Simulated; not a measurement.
Input for the program: R-CCSD(T)/aug-cc-pVQZ on HF (SMILES F) with ghost functions, monomers drawn apart or pushed together.

Input:
```yaml
crystal:
  periodic: [false, false, false]
  atoms:
    - {symbol: F, position_ang: [-0.00194010, -0.04565024, 0.24123662]}
    - {symbol: H, position_ang: [-0.53058077, -0.70195368, -0.14684528]}
basis:
  gaussian:
    orbitals: aug-cc-pVQZ
    ghost_atoms:
      - {symbol: F, position_ang: [-0.15283945, -0.36094559, 3.20683509]}
      - {symbol: H, position_ang: [-0.00767798, -0.13914262, 2.31348198]}
magnetization: {spin_polarized: false}
correlation: {method: ccsd_t, electrons: outside_noble_gas}
scf: {lower_state_search: off}
```

### Question
Give the final energy of this run.

### Answer
-100.3774 hartree (reference determinant -100.0680, T1 diagnostic 0.009).

### Question
How many basis functions does it have, and what does it roughly cost on one machine?

### Answer
252 functions; very roughly 30 core-seconds.
